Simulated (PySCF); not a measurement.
# CH8Si2: core binding energies at several levels of theory

How much do the core binding energies of CH8Si2 (`C[SiH2][SiH3]`) depend on the level of theory, and what does each level cost?

Computed with PySCF 2.14.0, with density-fitted response routines of our own, on a single molecule in the gas phase. Atoms are numbered from 0 throughout.

## (1) The starting structure

11 atoms, charge 0, multiplicity 1; geometry from: GFN2-xTB. The atoms were then displaced at random by about 0.01 Å, so the start is not that level's minimum.

Bonds of the start (Å): C0–Si1 1.87, Si1–Si2 2.30, C0–H3 1.07, C0–H4 1.09, C0–H5 1.10, Si1–H6 1.47, Si1–H7 1.46, Si2–H8 1.45, Si2–H9 1.48, Si2–H10 1.47.

## (2) Geometry optimisation at PBE0-D3(BJ)/def2-SVP

The job: settings as JSON, then the geometry in Å.

```
{"job": {"xc": "PBE0", "basis": "def2-SVP", "d3": "d3bj", "grid": 1, "shake": 0.01, "kind": "geom"}, "charge": 0, "multiplicity": 1}
C     -1.550460     0.679970     0.078200
Si    -0.373900    -0.765770     0.209170
Si     1.775920    -0.090670    -0.249410
H     -2.561170     0.409610     0.278490
H     -1.313870     1.487260     0.764570
H     -1.555770     1.140970    -0.925790
H     -0.511520    -1.326500     1.562820
H     -0.830570    -1.797170    -0.717620
H      1.940540     0.477840    -1.568820
H      2.266010     0.947970     0.690530
H      2.752890    -1.189330    -0.137800
```

Command:

```bash
$ OMP_NUM_THREADS=1 python probes_run.py task.json out
```

This one command runs all jobs of the session in turn.

Standard output:

```text
step   0  E = -621.38612470  max force = 0.023871
step   1  E = -621.39131307  max force = 0.005211
step   2  E = -621.39147039  max force = 0.001539
step   3  E = -621.39148866  max force = 0.000217
step   4  E = -621.39149045  max force = 0.000132
optimisation converged
```

It took 9.9 s on 1 thread of Arm Neoverse V2, shared host; peak memory 0.44 GiB.

The steps of the relaxation:

```
step  energy from step 0 (eV)  largest force component (eV/Å)
   0                   0.0000                          1.2275
   1                  -0.1412                          0.2680
   2                  -0.1455                          0.0791
   3                  -0.1460                          0.0112
   4                  -0.1460                          0.0068
```

Close pairs (by a distance rule), those that changed most:

| bond | before (Å) | after (Å) | change (Å) |
| --- | --- | --- | --- |
| Si2–H8 | 1.446 | 1.497 | +0.051 |
| Si1–Si2 | 2.300 | 2.347 | +0.047 |
| Si1–H7 | 1.460 | 1.498 | +0.038 |
| C0–H3 | 1.065 | 1.101 | +0.035 |
| Si1–H6 | 1.472 | 1.498 | +0.026 |
| Si2–H10 | 1.474 | 1.496 | +0.022 |
| C0–Si1 | 1.869 | 1.885 | +0.017 |
| C0–H4 | 1.086 | 1.101 | +0.015 |

The final coordinates are the input of the step that follows.

```csv
at the end point,value
point group (found at 0.08 Å tolerance),Cs
"rotational constants (GHz, main isotopes)","13.042, 3.183, 2.769"
dipole moment (D),0.91
```

## (3) Core holes by ΔSCF: SCAN, X2C

The job: settings as JSON, then the geometry in Å.

```
{"job": {"kind": "xps"}, "charge": 0, "multiplicity": 1}
C     -1.549906     0.905144     0.187554
Si    -0.399879    -0.579167     0.356632
Si     1.825353     0.035860    -0.063909
H     -2.591926     0.615831     0.392289
H     -1.268649     1.700621     0.894176
H     -1.502282     1.318551    -0.831449
H     -0.487008    -1.153457     1.737556
H     -0.796652    -1.655423    -0.606884
H      1.955144     0.611801    -1.439959
H      2.266767     1.076995     0.917851
H      2.745585    -1.138482     0.047101
```

Level: delta-SCF UKS SCAN, pcX-2 on the ionised atom, pcseg-1 elsewhere, spin-free X2C.

Standard output:

```text
ground state, core basis on atom 0 (C), 121 functions
  cycle   1  E = -622.93384218  |g| = 3.87e-01
  cycle   2  E = -622.89737665  |g| = 5.27e-01
  cycle   3  E = -622.97240643  |g| = 3.87e-02
  cycle   4  E = -622.97290070  |g| = 1.11e-02
  cycle   5  E = -622.97295000  |g| = 2.97e-03
  cycle   6  E = -622.97295305  |g| = 8.79e-04
  cycle   7  E = -622.97295410  |g| = 2.05e-04
  E(ground) = -623.03688395 Eh
hole in C 1s of atom 0
  cycle   1  E = -611.73465756  |g| = 1.50e+00
  cycle   2  E = -611.17749410  |g| = 1.72e+00
  cycle   3  E = -612.26756953  |g| = 2.98e-01
  cycle   4  E = -612.30305569  |g| = 6.15e-02
  cycle   5  E = -612.30481968  |g| = 1.81e-02
  cycle   6  E = -612.30503181  |g| = 5.39e-03
  cycle   7  E = -612.30505939  |g| = 1.54e-03
  cycle   8  E = -612.30506058  |g| = 7.41e-04
  cycle   9  E = -612.30506243  |g| = 2.65e-04
  E(ion) = -612.36755315 Eh   <S^2> = 0.7673   hole on atom = 1.000   binding energy = 290.327 eV
ground state, core basis on atom 1 (Si), 132 functions
  cycle   1  E = -623.06639993  |g| = 2.86e-01
  cycle   2  E = -623.06642932  |g| = 3.42e-02
  cycle   3  E = -623.06635164  |g| = 3.02e-02
  cycle   4  E = -623.06654914  |g| = 7.90e-03
  cycle   5  E = -623.06656710  |g| = 5.58e-04
  cycle   6  E = -623.06656729  |g| = 1.06e-04
  E(ground) = -623.08871951 Eh
hole in Si 1s of atom 1
  cycle   1  E = -554.14874378  |g| = 4.35e+00
  cycle   2  E = -554.31093403  |g| = 2.10e+00
  cycle   3  E = -554.91020481  |g| = 6.79e-01
  cycle   4  E = -555.18228724  |g| = 2.29e-01
  cycle   5  E = -555.21608306  |g| = 4.25e-02
  cycle   6  E = -555.21633433  |g| = 3.32e-02
  cycle   7  E = -555.21697619  |g| = 5.20e-03
  cycle   8  E = -555.21699014  |g| = 1.49e-03
  cycle   9  E = -555.21699326  |g| = 2.71e-04
  E(ion) = -555.24704383 Eh   <S^2> = 0.7525   hole on atom = 1.000   binding energy = 1846.066 eV
hole in Si 2p of atom 1
  cycle   1  E = -618.80725413  |g| = 1.23e+00
  cycle   2  E = -618.67985576  |g| = 1.09e+00
  cycle   3  E = -619.10838117  |g| = 2.07e-01
  cycle   4  E = -619.13696528  |g| = 6.59e-02
  cycle   5  E = -619.13944090  |g| = 2.48e-02
  cycle   6  E = -619.13978622  |g| = 5.67e-03
  cycle   7  E = -619.13980340  |g| = 9.39e-04
  cycle   8  E = -619.13980465  |g| = 3.24e-04
  E(ion) = -619.17388878 Eh   <S^2> = 0.7520   hole on atom = 1.002   binding energy = 106.528 eV
  2p3/2 = 106.327 eV   2p1/2 = 106.951 eV
ground state, core basis on atom 2 (Si), 132 functions
  cycle   1  E = -623.06437284  |g| = 2.87e-01
  cycle   2  E = -623.06447153  |g| = 3.15e-02
  cycle   3  E = -623.06448907  |g| = 2.15e-02
  cycle   4  E = -623.06458603  |g| = 4.87e-03
  cycle   5  E = -623.06459293  |g| = 8.25e-04
  cycle   6  E = -623.06459365  |g| = 8.92e-05
  E(ground) = -623.08678018 Eh
hole in Si 1s of atom 2
  cycle   1  E = -554.14770980  |g| = 4.35e+00
  cycle   2  E = -554.37769118  |g| = 2.06e+00
  cycle   3  E = -554.96288801  |g| = 6.20e-01
  cycle   4  E = -555.17841942  |g| = 2.27e-01
  cycle   5  E = -555.21068113  |g| = 6.76e-02
  cycle   6  E = -555.21269239  |g| = 2.77e-02
  cycle   7  E = -555.21311743  |g| = 4.98e-03
  cycle   8  E = -555.21313323  |g| = 1.95e-03
  cycle   9  E = -555.21313665  |g| = 3.62e-04
  E(ion) = -555.24335393 Eh   <S^2> = 0.7526   hole on atom = 1.000   binding energy = 1846.114 eV
hole in Si 2p of atom 2
  cycle   1  E = -618.80519250  |g| = 1.23e+00
  cycle   2  E = -618.73114878  |g| = 1.04e+00
  cycle   3  E = -619.10867585  |g| = 1.89e-01
  cycle   4  E = -619.13084971  |g| = 8.12e-02
  cycle   5  E = -619.13439246  |g| = 2.99e-02
  cycle   6  E = -619.13492780  |g| = 5.15e-03
  cycle   7  E = -619.13494367  |g| = 1.72e-03
  cycle   8  E = -619.13494597  |g| = 4.28e-04
  E(ion) = -619.16859362 Eh   <S^2> = 0.7527   hole on atom = 1.002   binding energy = 106.619 eV
  2p3/2 = 106.420 eV   2p1/2 = 107.044 eV
```

Wall time 14 s (1 thread of Arm Neoverse V2, shared host); peak memory 0.53 GiB.

Binding energies by hole, beside the orbital energy of the ground state; the difference holds orbital relaxation and, for a density functional, its self-interaction error:

```csv
hole,stands for,environment,ΔSCF (eV; 2p as the shell's mean),−ε (eV),⟨S²⟩
C1s on C0,C0,methyl carbon bonded to Si,290.33,273.5,0.767
Si1s on Si1,Si1,"silicon bonded to C, Si, 2 H",1846.07,1793.2,0.752
Si2p on Si1,Si1,"silicon bonded to C, Si, 2 H",106.54,96.0,0.752
Si1s on Si2,Si2,"silicon bonded to Si, 3 H",1846.11,1793.1,0.753
Si2p on Si2,Si2,"silicon bonded to Si, 3 H",106.63,96.0,0.753
```

With the spin-orbit splitting: Si1 2p3/2 106.33, 2p1/2 106.95 eV; Si2 2p3/2 106.42, 2p1/2 107.04 eV. The table gives each 2p level as the mean over the whole 2p shell (two parts 2p3/2, one part 2p1/2), which differs a little from the single hole in the log.

## (4) Core-electron binding energies: B3LYP, X2C

Same as in step 3 but for these lines:

```diff
@@ -1,2 +1,2 @@
-{"job": {"kind": "xps"}, "charge": 0, "multiplicity": 1}
+{"job": {"kind": "xps", "xc": "B3LYP"}, "charge": 0, "multiplicity": 1}
 C     -1.549906     0.905144     0.187554
```

Level: delta-SCF UKS B3LYP, pcX-2 on the ionised atom, pcseg-1 elsewhere, spin-free X2C.

Standard output:

```text
ground state, core basis on atom 0 (C), 121 functions
  cycle   1  E = -623.02488626  |g| = 3.40e-01
  cycle   2  E = -623.00748889  |g| = 4.20e-01
  cycle   3  E = -623.05436585  |g| = 2.48e-02
  cycle   4  E = -623.05456506  |g| = 7.46e-03
  cycle   5  E = -623.05458762  |g| = 1.42e-03
  cycle   6  E = -623.05458842  |g| = 2.76e-04
  E(ground) = -623.05475405 Eh
hole in C 1s of atom 0
  cycle   1  E = -611.82052701  |g| = 1.51e+00
  cycle   2  E = -611.37867745  |g| = 1.67e+00
  cycle   3  E = -612.35842230  |g| = 2.42e-01
  cycle   4  E = -612.38237243  |g| = 3.49e-02
  cycle   5  E = -612.38300717  |g| = 7.03e-03
  cycle   6  E = -612.38304507  |g| = 1.97e-03
  cycle   7  E = -612.38304932  |g| = 7.25e-04
  cycle   8  E = -612.38304999  |g| = 2.73e-04
  E(ion) = -612.38311470 Eh   <S^2> = 0.7598   hole on atom = 1.000   binding energy = 290.390 eV
ground state, core basis on atom 1 (Si), 132 functions
  cycle   1  E = -623.12032477  |g| = 1.63e-01
  cycle   2  E = -623.12040642  |g| = 3.17e-02
  cycle   3  E = -623.12044495  |g| = 1.69e-02
  cycle   4  E = -623.12048617  |g| = 2.49e-03
  cycle   5  E = -623.12048865  |g| = 4.20e-04
  E(ground) = -623.12050677 Eh
hole in Si 1s of atom 1
  cycle   1  E = -554.23994716  |g| = 4.39e+00
  cycle   2  E = -554.56760375  |g| = 2.01e+00
  cycle   3  E = -555.14535111  |g| = 5.67e-01
  cycle   4  E = -555.30637977  |g| = 1.89e-01
  cycle   5  E = -555.32857006  |g| = 3.14e-02
  cycle   6  E = -555.32899129  |g| = 1.45e-02
  cycle   7  E = -555.32910714  |g| = 1.02e-03
  cycle   8  E = -555.32910777  |g| = 2.77e-04
  E(ion) = -555.32913311 Eh   <S^2> = 0.7519   hole on atom = 1.000   binding energy = 1844.697 eV
hole in Si 2p of atom 1
  cycle   1  E = -618.86856219  |g| = 1.23e+00
  cycle   2  E = -618.85642903  |g| = 1.00e+00
  cycle   3  E = -619.19192368  |g| = 1.42e-01
  cycle   4  E = -619.20468633  |g| = 5.07e-02
  cycle   5  E = -619.20606340  |g| = 1.81e-02
  cycle   6  E = -619.20624720  |g| = 1.38e-03
  cycle   7  E = -619.20624815  |g| = 5.08e-04
  cycle   8  E = -619.20624829  |g| = 1.55e-04
  E(ion) = -619.20628199 Eh   <S^2> = 0.7523   hole on atom = 1.002   binding energy = 106.511 eV
  2p3/2 = 106.316 eV   2p1/2 = 106.935 eV
ground state, core basis on atom 2 (Si), 132 functions
  cycle   1  E = -623.11853724  |g| = 1.63e-01
  cycle   2  E = -623.11863684  |g| = 3.04e-02
  cycle   3  E = -623.11868657  |g| = 1.59e-02
  cycle   4  E = -623.11872568  |g| = 2.07e-03
  cycle   5  E = -623.11872764  |g| = 3.62e-04
  E(ground) = -623.11874728 Eh
hole in Si 1s of atom 2
  cycle   1  E = -554.23958415  |g| = 4.39e+00
  cycle   2  E = -554.63252734  |g| = 1.97e+00
  cycle   3  E = -555.18540444  |g| = 5.06e-01
  cycle   4  E = -555.30577464  |g| = 1.75e-01
  cycle   5  E = -555.32456469  |g| = 4.41e-02
  cycle   6  E = -555.32554534  |g| = 9.04e-03
  cycle   7  E = -555.32559178  |g| = 1.37e-03
  cycle   8  E = -555.32559324  |g| = 2.59e-04
  E(ion) = -555.32567014 Eh   <S^2> = 0.7519   hole on atom = 1.000   binding energy = 1844.744 eV
hole in Si 2p of atom 2
  cycle   1  E = -618.86730860  |g| = 1.22e+00
  cycle   2  E = -618.90020621  |g| = 9.55e-01
  cycle   3  E = -619.19202099  |g| = 1.22e-01
  cycle   4  E = -619.20038210  |g| = 5.97e-02
  cycle   5  E = -619.20227740  |g| = 1.98e-02
  cycle   6  E = -619.20249982  |g| = 1.56e-03
  cycle   7  E = -619.20250188  |g| = 5.54e-04
  cycle   8  E = -619.20250184  |g| = 1.76e-04
  E(ion) = -619.20255299 Eh   <S^2> = 0.7527   hole on atom = 1.002   binding energy = 106.565 eV
  2p3/2 = 106.363 eV   2p1/2 = 106.982 eV
```

It took 15 s on 1 thread of Arm Neoverse V2, shared host; peak memory 0.57 GiB.

The holes in one table. −ε is the ground-state orbital energy:

```csv
hole,stands for,environment,ΔSCF (eV; 2p as the shell's mean),−ε (eV),⟨S²⟩
C1s on C0,C0,methyl carbon bonded to Si,290.39,276.8,0.760
Si1s on Si1,Si1,"silicon bonded to C, Si, 2 H",1844.70,1802.7,0.752
Si2p on Si1,Si1,"silicon bonded to C, Si, 2 H",106.52,98.6,0.752
Si1s on Si2,Si2,"silicon bonded to Si, 3 H",1844.74,1802.7,0.752
Si2p on Si2,Si2,"silicon bonded to Si, 3 H",106.57,98.6,0.753
```

With the spin-orbit splitting: Si1 2p3/2 106.32, 2p1/2 106.94 eV; Si2 2p3/2 106.36, 2p1/2 106.98 eV. The table gives each 2p level as the mean over the whole 2p shell (two parts 2p3/2, one part 2p1/2), which differs a little from the single hole in the log.

## (5) Core holes by ΔSCF: PBE0, X2C

Same as in step 4 but for these lines:

```diff
@@ -1,2 +1,2 @@
-{"job": {"kind": "xps", "xc": "B3LYP"}, "charge": 0, "multiplicity": 1}
+{"job": {"kind": "xps", "xc": "PBE0"}, "charge": 0, "multiplicity": 1}
 C     -1.549906     0.905144     0.187554
```

Method: delta-SCF UKS PBE0, pcX-2 on the ionised atom, pcseg-1 elsewhere, spin-free X2C.

Standard output:

```text
ground state, core basis on atom 0 (C), 121 functions
  cycle   1  E = -622.67789591  |g| = 2.89e-01
  cycle   2  E = -622.67084058  |g| = 3.29e-01
  cycle   3  E = -622.69936018  |g| = 1.83e-02
  cycle   4  E = -622.69946714  |g| = 5.18e-03
  cycle   5  E = -622.69947650  |g| = 9.47e-04
  cycle   6  E = -622.69947857  |g| = 2.16e-04
  E(ground) = -622.69971136 Eh
hole in C 1s of atom 0
  cycle   1  E = -611.48497755  |g| = 1.51e+00
  cycle   2  E = -611.17116165  |g| = 1.55e+00
  cycle   3  E = -612.02492840  |g| = 2.30e-01
  cycle   4  E = -612.04695864  |g| = 3.09e-02
  cycle   5  E = -612.04746574  |g| = 6.23e-03
  cycle   6  E = -612.04749779  |g| = 2.03e-03
  cycle   7  E = -612.04750429  |g| = 7.78e-04
  cycle   8  E = -612.04750428  |g| = 2.63e-04
  E(ion) = -612.04763503 Eh   <S^2> = 0.7629   hole on atom = 1.000   binding energy = 289.858 eV
ground state, core basis on atom 1 (Si), 132 functions
  cycle   1  E = -622.76487460  |g| = 2.07e-01
  cycle   2  E = -622.76491957  |g| = 2.34e-02
  cycle   3  E = -622.76492728  |g| = 1.71e-02
  cycle   4  E = -622.76497872  |g| = 3.21e-03
  cycle   5  E = -622.76498145  |g| = 3.30e-04
  E(ground) = -622.76505177 Eh
hole in Si 1s of atom 1
  cycle   1  E = -553.91478505  |g| = 4.38e+00
  cycle   2  E = -554.35696810  |g| = 1.88e+00
  cycle   3  E = -554.86626261  |g| = 4.94e-01
  cycle   4  E = -554.98781018  |g| = 1.57e-01
  cycle   5  E = -555.00315648  |g| = 2.44e-02
  cycle   6  E = -555.00342031  |g| = 1.04e-02
  cycle   7  E = -555.00347979  |g| = 8.14e-04
  cycle   8  E = -555.00347999  |g| = 2.63e-04
  E(ion) = -555.00354279 Eh   <S^2> = 0.7520   hole on atom = 1.000   binding energy = 1843.885 eV
hole in Si 2p of atom 1
  cycle   1  E = -618.52545648  |g| = 1.22e+00
  cycle   2  E = -618.56716207  |g| = 9.24e-01
  cycle   3  E = -618.85067296  |g| = 1.27e-01
  cycle   4  E = -618.86096357  |g| = 4.33e-02
  cycle   5  E = -618.86198530  |g| = 1.45e-02
  cycle   6  E = -618.86210245  |g| = 1.34e-03
  cycle   7  E = -618.86210381  |g| = 5.24e-04
  cycle   8  E = -618.86210465  |g| = 1.87e-04
  E(ion) = -618.86217332 Eh   <S^2> = 0.7528   hole on atom = 1.002   binding energy = 106.203 eV
  2p3/2 = 106.009 eV   2p1/2 = 106.625 eV
ground state, core basis on atom 2 (Si), 132 functions
  cycle   1  E = -622.76307136  |g| = 2.07e-01
  cycle   2  E = -622.76312790  |g| = 1.93e-02
  cycle   3  E = -622.76314253  |g| = 1.14e-02
  cycle   4  E = -622.76316169  |g| = 1.47e-03
  cycle   5  E = -622.76316249  |g| = 2.80e-04
  E(ground) = -622.76323883 Eh
hole in Si 1s of atom 2
  cycle   1  E = -553.91454916  |g| = 4.38e+00
  cycle   2  E = -554.41708475  |g| = 1.84e+00
  cycle   3  E = -554.89990051  |g| = 4.34e-01
  cycle   4  E = -554.98735533  |g| = 1.42e-01
  cycle   5  E = -554.99981912  |g| = 3.28e-02
  cycle   6  E = -555.00036233  |g| = 6.46e-03
  cycle   7  E = -555.00038704  |g| = 1.05e-03
  cycle   8  E = -555.00038827  |g| = 2.56e-04
  E(ion) = -555.00050572 Eh   <S^2> = 0.7520   hole on atom = 1.000   binding energy = 1843.918 eV
hole in Si 2p of atom 2
  cycle   1  E = -618.52409387  |g| = 1.22e+00
  cycle   2  E = -618.60738137  |g| = 8.77e-01
  cycle   3  E = -618.85061986  |g| = 1.05e-01
  cycle   4  E = -618.85696304  |g| = 4.98e-02
  cycle   5  E = -618.85830676  |g| = 1.55e-02
  cycle   6  E = -618.85844412  |g| = 1.41e-03
  cycle   7  E = -618.85844499  |g| = 5.75e-04
  cycle   8  E = -618.85844587  |g| = 1.98e-04
  E(ion) = -618.85853991 Eh   <S^2> = 0.7533   hole on atom = 1.002   binding energy = 106.252 eV
  2p3/2 = 106.050 eV   2p1/2 = 106.666 eV
```

It took 14 s on 1 thread of Arm Neoverse V2, shared host; peak memory 0.57 GiB.

Binding energies by hole, beside the orbital energy of the ground state; the difference holds orbital relaxation and, for a density functional, its self-interaction error:

```csv
hole,stands for,environment,ΔSCF (eV; 2p as the shell's mean),−ε (eV),⟨S²⟩
C1s on C0,C0,methyl carbon bonded to Si,289.86,278.2,0.763
Si1s on Si1,Si1,"silicon bonded to C, Si, 2 H",1843.88,1806.5,0.752
Si2p on Si1,Si1,"silicon bonded to C, Si, 2 H",106.21,99.4,0.753
Si1s on Si2,Si2,"silicon bonded to Si, 3 H",1843.92,1806.4,0.752
Si2p on Si2,Si2,"silicon bonded to Si, 3 H",106.26,99.4,0.753
```

With the spin-orbit splitting: Si1 2p3/2 106.01, 2p1/2 106.62 eV; Si2 2p3/2 106.05, 2p1/2 106.67 eV. The table gives each 2p level as the mean over the whole 2p shell (two parts 2p3/2, one part 2p1/2), which differs a little from the single hole in the log.

(Continued in part 2 of 3.)
